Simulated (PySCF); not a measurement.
PySCF input (HF/def2-TZVPD):

```python
from pyscf import gto, scf, dft

mol = gto.M(
    atom='''
    C     0.61723220    1.81496136   -0.01180263
    C     0.63017707    0.50244316   -0.00264856
    C    -0.56023880   -0.34796635    0.00166745
    C    -0.51540923   -1.68016968    0.01100151
    H    -0.10835360    2.61332352   -0.01833770
    H     1.58697970   -0.01948594    0.00227373
    H    -1.51868680    0.16047769   -0.00316319
    H     0.42761727   -2.21403873    0.01598836
    H    -1.41812403   -2.27588747    0.01393218
    ''',
    basis='def2-tzvpd',
    charge=0,
    spin=1,
    verbose=4,
)

mf = scf.UHF(mol).density_fit(auxbasis='def2-universal-jkfit')
mf.conv_tol = 1e-9
mf.max_cycle = 100
mf.max_memory = 1500
mf.kernel()
if not mf.converged:
    mf = mf.newton()
    mf.kernel(mf.make_rdm1())
for _ in range(2):
    mo, _, stable, _ = mf.stability(return_status=True)
    if stable:
        break
    mf.kernel(mf.make_rdm1(mo, mf.mo_occ))
mf.analyze()
```

End of the output:

```
macro X = 4  E=-154.340670089366  |g|= 8.83197e-06  total 11 KF 44 JK
converged SCF energy = -154.340670089366  <S^2> = 1.2433083  2S+1 = 2.4440199
uhf_internal: lowest eigs of H = [0.16230781 0.27473438 0.36604378]
<class 'pyscf.soscf.newton_ah.SecondOrderDFUHF'> wavefunction is stable in the internal stability analysis
**** SCF Summaries ****
Total Energy =                        -154.340670089365744
Nuclear Repulsion Energy =              97.010273932142567
One-electron Energy =                 -398.803895533477316
Two-electron Energy =                  147.452951511969019
Two-electron Coulomb Energy =          169.999825534844433
DFT Exchange-Correlation Energy =      -22.546874022875414
**** MO energy ****
                             alpha | beta                alpha | beta
MO #1   energy= -11.2536769574931  | -11.2436167279923  occ= 1 | 1
MO #2   energy= -11.243762760342   | -11.2316524786902  occ= 1 | 1
MO #3   energy= -11.2289178006424  | -11.2290437485431  occ= 1 | 1
MO #4   energy= -11.218730027957   | -11.2153448036043  occ= 1 | 1
MO #5   energy= -1.10039265124038  | -1.08822079553408  occ= 1 | 1
MO #6   energy= -1.0116140703998   | -0.990612268734637 occ= 1 | 1
MO #7   energy= -0.82126322359333  | -0.787329514788008 occ= 1 | 1
MO #8   energy= -0.759023587041795 | -0.739201905606572 occ= 1 | 1
MO #9   energy= -0.6564475006538   | -0.644549065695083 occ= 1 | 1
MO #10  energy= -0.621165530332126 | -0.602299120455504 occ= 1 | 1
MO #11  energy= -0.57036726002796  | -0.564039406570003 occ= 1 | 1
MO #12  energy= -0.520946715589082 | -0.510487204644645 occ= 1 | 1
MO #13  energy= -0.464331633022831 | -0.460356330808765 occ= 1 | 1
MO #14  energy= -0.408054749330977 | -0.350645568034303 occ= 1 | 1
MO #15  energy= -0.361899102169864 | 0.0756320410310444 occ= 1 | 0
MO #16  energy= 0.0758619976520428 | 0.0811824560443557 occ= 0 | 0
MO #17  energy= 0.0841832064796587 | 0.0864313965400587 occ= 0 | 0
MO #18  energy= 0.0939959273724557 | 0.105310185890476  occ= 0 | 0
MO #19  energy= 0.114905416428968  | 0.126558687834948  occ= 0 | 0
MO #20  energy= 0.116693441433491  | 0.129610694435787  occ= 0 | 0
MO #21  energy= 0.158851239725329  | 0.165753690569312  occ= 0 | 0
MO #22  energy= 0.166106201754257  | 0.167459000486691  occ= 0 | 0
MO #23  energy= 0.168058767926035  | 0.174091504041599  occ= 0 | 0
MO #24  energy= 0.191869643300068  | 0.203319535713103  occ= 0 | 0
MO #25  energy= 0.201815603296447  | 0.210799822578654  occ= 0 | 0
MO #26  energy= 0.21675991800858   | 0.218610187891445  occ= 0 | 0
MO #27  energy= 0.227840530970433  | 0.231295485809313  occ= 0 | 0
MO #28  energy= 0.237496215129044  | 0.234721401744299  occ= 0 | 0
MO #29  energy= 0.25838950010366   | 0.260749674345027  occ= 0 | 0
MO #30  energy= 0.273923356821606  | 0.279691852220369  occ= 0 | 0
MO #31  energy= 0.280467472913238  | 0.283630806489342  occ= 0 | 0
MO #32  energy= 0.281313710775471  | 0.286203458124937  occ= 0 | 0
MO #33  energy= 0.301443314659694  | 0.308056445879012  occ= 0 | 0
MO #34  energy= 0.30268791926874   | 0.312463881255612  occ= 0 | 0
MO #35  energy= 0.319364171918573  | 0.320054027189762  occ= 0 | 0
MO #36  energy= 0.320355321496616  | 0.325097792304253  occ= 0 | 0
MO #37  energy= 0.324662588178838  | 0.333762704068626  occ= 0 | 0
MO #38  energy= 0.332401893615941  | 0.333933586723533  occ= 0 | 0
MO #39  energy= 0.356659238667121  | 0.36372695595753   occ= 0 | 0
MO #40  energy= 0.372489718209079  | 0.368173683042334  occ= 0 | 0
MO #41  energy= 0.376090152938471  | 0.379589105158782  occ= 0 | 0
MO #42  energy= 0.382604660740431  | 0.384677127645889  occ= 0 | 0
MO #43  energy= 0.38465074516451   | 0.388785154820041  occ= 0 | 0
MO #44  energy= 0.396963404996423  | 0.394145714229251  occ= 0 | 0
MO #45  energy= 0.402601646892927  | 0.412726271762115  occ= 0 | 0
MO #46  energy= 0.422423725681144  | 0.42852597618802   occ= 0 | 0
MO #47  energy= 0.42519984502798   | 0.429642376632304  occ= 0 | 0
MO #48  energy= 0.437412285698776  | 0.443145662619892  occ= 0 | 0
MO #49  energy= 0.450817536633294  | 0.44716105223606   occ= 0 | 0
MO #50  energy= 0.455379628768516  | 0.454671178722842  occ= 0 | 0
MO #51  energy= 0.467561645451602  | 0.473571248081825  occ= 0 | 0
MO #52  energy= 0.473071886616595  | 0.474882306263093  occ= 0 | 0
MO #53  energy= 0.48453456936435   | 0.486361046766805  occ= 0 | 0
MO #54  energy= 0.486312360561475  | 0.491520313098251  occ= 0 | 0
MO #55  energy= 0.495594863633812  | 0.49777297790144   occ= 0 | 0
MO #56  energy= 0.513448017589234  | 0.516665953227773  occ= 0 | 0
MO #57  energy= 0.522613934543877  | 0.529572272269906  occ= 0 | 0
MO #58  energy= 0.534236170005083  | 0.534315189086278  occ= 0 | 0
MO #59  energy= 0.558068468952472  | 0.562517247652681  occ= 0 | 0
MO #60  energy= 0.564652906179283  | 0.569507805862613  occ= 0 | 0
MO #61  energy= 0.573534085863979  | 0.574258261620326  occ= 0 | 0
MO #62  energy= 0.583469232989727  | 0.58648242668672   occ= 0 | 0
MO #63  energy= 0.606304127374641  | 0.613273876676562  occ= 0 | 0
MO #64  energy= 0.627086305392251  | 0.633736624458027  occ= 0 | 0
MO #65  energy= 0.632074984786422  | 0.638939510278361  occ= 0 | 0
MO #66  energy= 0.664716897501526  | 0.660115775131778  occ= 0 | 0
MO #67  energy= 0.682501091827846  | 0.699638562981749  occ= 0 | 0
MO #68  energy= 0.692908289272171  | 0.717597901467467  occ= 0 | 0
MO #69  energy= 0.734234924329972  | 0.734995346203004  occ= 0 | 0
MO #70  energy= 0.754599761367625  | 0.755846846195693  occ= 0 | 0
MO #71  energy= 0.772588231945125  | 0.77799876276944   occ= 0 | 0
MO #72  energy= 0.777434065205544  | 0.781419752762354  occ= 0 | 0
MO #73  energy= 0.800319138723421  | 0.810037523486646  occ= 0 | 0
MO #74  energy= 0.814618250011729  | 0.82118684719384   occ= 0 | 0
MO #75  energy= 0.827746331115506  | 0.841948488318192  occ= 0 | 0
MO #76  energy= 0.844737137377231  | 0.853710710368763  occ= 0 | 0
MO #77  energy= 0.851480283895364  | 0.858026599284462  occ= 0 | 0
MO #78  energy= 0.865550440236298  | 0.868993027171876  occ= 0 | 0
MO #79  energy= 0.889314848393285  | 0.892065412627325  occ= 0 | 0
MO #80  energy= 0.905432538736559  | 0.909655490652955  occ= 0 | 0
MO #81  energy= 0.923759152764153  | 0.924704787323792  occ= 0 | 0
MO #82  energy= 0.932560042067688  | 0.933312738821523  occ= 0 | 0
MO #83  energy= 0.944625683057873  | 0.950332873617815  occ= 0 | 0
MO #84  energy= 0.952324415299695  | 0.966710218442775  occ= 0 | 0
MO #85  energy= 0.98473696764669   | 0.992095464941076  occ= 0 | 0
MO #86  energy= 1.01170445591652   | 1.02217166351776   occ= 0 | 0
MO #87  energy= 1.04840018915703   | 1.0641446343816    occ= 0 | 0
MO #88  energy= 1.09498329892502   | 1.1138257221287    occ= 0 | 0
MO #89  energy= 1.09836993635323   | 1.12368841618036   occ= 0 | 0
MO #90  energy= 1.14837543753598   | 1.15408557774251   occ= 0 | 0
MO #91  energy= 1.16107370861985   | 1.17233297998551   occ= 0 | 0
MO #92  energy= 1.21528497915186   | 1.21929170856836   occ= 0 | 0
MO #93  energy= 1.22492865233259   | 1.23025371534548   occ= 0 | 0
MO #94  energy= 1.31744449516737   | 1.32957030159267   occ= 0 | 0
MO #95  energy= 1.32963783258723   | 1.34147588050864   occ= 0 | 0
MO #96  energy= 1.3975850295028    | 1.42117248435005   occ= 0 | 0
MO #97  energy= 1.4251322292057    | 1.42587324278485   occ= 0 | 0
MO #98  energy= 1.44218311838579   | 1.45001270401768   occ= 0 | 0
MO #99  energy= 1.46293888345572   | 1.46463504944525   occ= 0 | 0
MO #100 energy= 1.51243847567369   | 1.51210287274458   occ= 0 | 0
MO #101 energy= 1.54688080296949   | 1.56116662676915   occ= 0 | 0
MO #102 energy= 1.58567606337829   | 1.59213760004611   occ= 0 | 0
MO #103 energy= 1.67788002522381   | 1.68160559900877   occ= 0 | 0
MO #104 energy= 1.72953170654586   | 1.73402273468134   occ= 0 | 0
[...]
```

It need not be the lowest isomer of its formula.

The determinant is spin-contaminated: <S^2> is 1.24 against 0.75 for a pure state.
